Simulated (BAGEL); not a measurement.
**C4H8O (tetrahydrofuran): HF/6-31G(d) (density fitting with cc-pvqz-jkfit, spherical functions)**

What is the vertical ionisation energy of C4H8O (tetrahydrofuran) at HF/6-31G* (density fitting with cc-pvqz-jkfit, spherical functions)? 

The results are computed with BAGEL 1.2.2.

### Step 1. The molecule

C4H8O: 13 atoms, total charge 0, spin state singlet. SMILES: `C1CCOC1`. The shape is that of a PBE0-D4/def2-TZVP optimisation. This is one conformer, not always the lowest.

Bond lengths: C1–C2 1.523 Å, C2–C3 1.520 Å, C3–O4 1.420 Å, C1–C5 1.520 Å, O4–C5 1.420 Å, C1–H6 1.091 Å, C1–H7 1.094 Å, C2–H8 1.091 Å, C2–H9 1.094 Å, C3–H10 1.093 Å, C3–H11 1.098 Å, C5–H12 1.093 Å, C5–H13 1.098 Å. Some angles: C1–C2–C3 101.4°, C2–C1–C5 101.4°, C2–C3–O4 106.3°, C3–O4–C5 110.0°, C1–C5–O4 106.3°, C1–C2–H8 113.7°, C1–C2–H9 110.3°, C3–C2–H8 112.8°, C3–C2–H9 110.4°, C2–C1–H6 113.7°.

### Step 2. A single-point energy at HF/6-31G(d) (density fitting with cc-pvqz-jkfit, spherical functions)

input.json reads:

```json
{ "bagel": [

{
  "title": "molecule",
  "basis": "6-31gs.json",
  "df_basis": "cc-pvqz-jkfit",
  "angstrom": true,
  "geometry": [
    { "atom": "C", "xyz": [      -0.782950,       0.641660,       0.343720 ] },
    { "atom": "C", "xyz": [      -0.186440,      -0.683620,       0.800510 ] },
    { "atom": "C", "xyz": [       0.532690,      -1.139000,      -0.459130 ] },
    { "atom": "O", "xyz": [       0.953930,       0.041290,      -1.126760 ] },
    { "atom": "C", "xyz": [       0.323430,       1.176090,      -0.551550 ] },
    { "atom": "H", "xyz": [      -1.026680,       1.317900,       1.164350 ] },
    { "atom": "H", "xyz": [      -1.693370,       0.467510,      -0.236840 ] },
    { "atom": "H", "xyz": [      -0.930580,      -1.402640,       1.146090 ] },
    { "atom": "H", "xyz": [       0.529740,      -0.517830,       1.610350 ] },
    { "atom": "H", "xyz": [       1.409050,      -1.759740,      -0.253660 ] },
    { "atom": "H", "xyz": [      -0.142230,      -1.707370,      -1.113280 ] },
    { "atom": "H", "xyz": [      -0.045950,       1.819240,      -1.354950 ] },
    { "atom": "H", "xyz": [       1.059360,       1.746510,       0.031140 ] }
  ]
},

{ "title": "hf" },

{ "title": "print", "file": "orbitals.molden", "orbitals": true }

]}
```

The basis set 6-31G* is read from a file made from the Basis Set Exchange's data (not shown).

Run with:

```
$ BAGEL_NUM_THREADS=1 BAGEL input.json > input.out
```

Output:

```text
* using 1 threads per process

  ===============================================================
  ===============================================================

  *** Geometry ***

  { "atom" : "C", "xyz" : [     -1.479561,      1.212562,      0.649537 ] },
  { "atom" : "C", "xyz" : [     -0.352321,     -1.291855,      1.512745 ] },
  { "atom" : "C", "xyz" : [      1.006638,     -2.152398,     -0.867630 ] },
  { "atom" : "O", "xyz" : [      1.802666,      0.078027,     -2.129268 ] },
  { "atom" : "C", "xyz" : [      0.611194,      2.222488,     -1.042278 ] },
  { "atom" : "H", "xyz" : [     -1.940144,      2.490470,      2.200303 ] },
  { "atom" : "H", "xyz" : [     -3.200006,      0.883466,     -0.447563 ] },
  { "atom" : "H", "xyz" : [     -1.758541,     -2.650605,      2.165796 ] },
  { "atom" : "H", "xyz" : [      1.001064,     -0.978557,      3.043120 ] },
  { "atom" : "H", "xyz" : [      2.662719,     -3.325427,     -0.479348 ] },
  { "atom" : "H", "xyz" : [     -0.268776,     -3.226462,     -2.103794 ] },
  { "atom" : "H", "xyz" : [     -0.086833,      3.437865,     -2.560484 ] },
  { "atom" : "H", "xyz" : [      2.001900,      3.300426,      0.058846 ] },

  Number of auxiliary basis functions:      938

  Since a DF basis is specified, we compute 2- and 3-index integrals:
    o Being stored without compression. Storage requirement is 0.055 GB

  Number of basis functions:       86
  Number of electrons      :       40

    * METHOD: MOLECULE                             1.10

  *** RHF ***

  === Nuclear Repulsion ===
   191.6720279916

      * DIIS with orbital gradients will be used.

  === RHF iteration (6-31gs.json) ===
      0       -230.81101417          0.01666106           0.19
      1       -230.93653309          0.00844559           0.19
      2       -230.97180051          0.00210302           0.18
      3       -230.97437588          0.00040470           0.19
      4       -230.97445874          0.00009298           0.19
      5       -230.97446492          0.00001583           0.19
      6       -230.97446523          0.00000397           0.19
      7       -230.97446525          0.00000126           0.19
      8       -230.97446525          0.00000031           0.19
      9       -230.97446525          0.00000009           0.19
     10       -230.97446525          0.00000003           0.19
     11       -230.97446525          0.00000001           0.19
    * SCF iteration converged.

    * Permanent dipole moment:
           (    0.509117,     0.022012,    -0.601444) a.u.

    * METHOD: HF                                   2.64

    * METHOD: PRINT                                0.01

  ===============================================================
```

Wall time 4.2 s (1 thread of Arm Neoverse V2, shared host); peak memory 0.2 GiB.

### Step 3. The doublet cation, same level

hf.json reads:

```json
{ "bagel" : [

{
  "title" : "molecule",
  "basis" : "6-31gs.json",
  "df_basis" : "cc-pvqz-jkfit",
  "angstrom" : true,
  "geometry" : [
    { "atom" : "C", "xyz" : [      -0.782950,       0.641660,       0.343720 ] },
    { "atom" : "C", "xyz" : [      -0.186440,      -0.683620,       0.800510 ] },
    { "atom" : "C", "xyz" : [       0.532690,      -1.139000,      -0.459130 ] },
    { "atom" : "O", "xyz" : [       0.953930,       0.041290,      -1.126760 ] },
    { "atom" : "C", "xyz" : [       0.323430,       1.176090,      -0.551550 ] },
    { "atom" : "H", "xyz" : [      -1.026680,       1.317900,       1.164350 ] },
    { "atom" : "H", "xyz" : [      -1.693370,       0.467510,      -0.236840 ] },
    { "atom" : "H", "xyz" : [      -0.930580,      -1.402640,       1.146090 ] },
    { "atom" : "H", "xyz" : [       0.529740,      -0.517830,       1.610350 ] },
    { "atom" : "H", "xyz" : [       1.409050,      -1.759740,      -0.253660 ] },
    { "atom" : "H", "xyz" : [      -0.142230,      -1.707370,      -1.113280 ] },
    { "atom" : "H", "xyz" : [      -0.045950,       1.819240,      -1.354950 ] },
    { "atom" : "H", "xyz" : [       1.059360,       1.746510,       0.031140 ] }
  ]
},

{ "title" : "uhf", "charge" : 1, "nopen" : 1 },

{ "title" : "print", "file" : "orbitals.molden", "orbitals" : true }

]}
```

The basis set 6-31G* is read from a file made from the Basis Set Exchange's data (not shown).

Run with:

```
$ BAGEL_NUM_THREADS=1 BAGEL hf.json > hf.out
```

Output:

```text
* using 1 threads per process

  ===============================================================
  ===============================================================

  *** Geometry ***

  { "atom" : "C", "xyz" : [     -1.479561,      1.212562,      0.649537 ] },
  { "atom" : "C", "xyz" : [     -0.352321,     -1.291855,      1.512745 ] },
  { "atom" : "C", "xyz" : [      1.006638,     -2.152398,     -0.867630 ] },
  { "atom" : "O", "xyz" : [      1.802666,      0.078027,     -2.129268 ] },
  { "atom" : "C", "xyz" : [      0.611194,      2.222488,     -1.042278 ] },
  { "atom" : "H", "xyz" : [     -1.940144,      2.490470,      2.200303 ] },
  { "atom" : "H", "xyz" : [     -3.200006,      0.883466,     -0.447563 ] },
  { "atom" : "H", "xyz" : [     -1.758541,     -2.650605,      2.165796 ] },
  { "atom" : "H", "xyz" : [      1.001064,     -0.978557,      3.043120 ] },
  { "atom" : "H", "xyz" : [      2.662719,     -3.325427,     -0.479348 ] },
  { "atom" : "H", "xyz" : [     -0.268776,     -3.226462,     -2.103794 ] },
  { "atom" : "H", "xyz" : [     -0.086833,      3.437865,     -2.560484 ] },
  { "atom" : "H", "xyz" : [      2.001900,      3.300426,      0.058846 ] },

  Number of auxiliary basis functions:      938

  Since a DF basis is specified, we compute 2- and 3-index integrals:
    o Being stored without compression. Storage requirement is 0.055 GB

  Number of basis functions:       86
  Number of electrons      :       40

    * METHOD: MOLECULE                             1.14

  *** Open-shell HF ***

  === Nuclear Repulsion ===
   191.6720279916

      * DIIS with orbital gradients will be used.

  === UHF iteration (6-31gs.json) ===
      0       -230.47798981          0.02808457           0.38
      1       -230.60616861          0.01581019           0.38
      2       -230.63881530          0.00916823           0.37
      3       -230.65631295          0.00355647           0.38
      4       -230.66516231          0.00163845           0.38
      5       -230.66765943          0.00065583           0.37
      6       -230.66800565          0.00008861           0.36
      7       -230.66801751          0.00003382           0.37
      8       -230.66802085          0.00001804           0.37
      9       -230.66802215          0.00000959           0.38
     10       -230.66802263          0.00000484           0.37
     11       -230.66802266          0.00000203           0.38
     12       -230.66802267          0.00000092           0.38
     13       -230.66802268          0.00000034           0.38
     14       -230.66802268          0.00000019           0.38
     15       -230.66802268          0.00000012           0.37
     16       -230.66802268          0.00000007           0.37
     17       -230.66802268          0.00000005           0.37
     18       -230.66802268          0.00000004           0.38
     19       -230.66802268          0.00000003           0.38
     20       -230.66802268          0.00000002           0.38
     21       -230.66802268          0.00000001           0.38
     22       -230.66802268          0.00000001           0.38
    * SCF iteration converged.

    * S^2 (UHF) is 0.7630

    * Permanent dipole moment:
           (   -0.129755,    -0.005601,     0.152734) a.u.

    * METHOD: UHF                                  9.01

    * METHOD: PRINT                                0.01

  ===============================================================
```

Wall time 11 s (1 thread of Arm Neoverse V2, shared host); peak memory 0.2 GiB.

### Step 4. Outcome

Level: HF/6-31G* (density fitting with cc-pvqz-jkfit, spherical functions).

```
                                          quantity          value
                       singlet C4H8O: total energy  -230.97447 Eh
                      singlet C4H8O: dipole moment         2.00 D
                        singlet C4H8O: HOMO energy      -10.93 eV
                        singlet C4H8O: LUMO energy        6.17 eV
                      singlet C4H8O: HOMO–LUMO gap       17.10 eV
                      doublet cation: total energy  -230.66802 Eh
                              doublet cation: ⟨S²⟩          0.763
vertical ionisation energy (to the doublet cation)       8.339 eV
```

In words: Removing an electron at fixed nuclei costs 8.34 eV (192 kcal/mol). The negative HOMO energy of the first species, 10.93 eV, lies 2.59 eV above that difference.
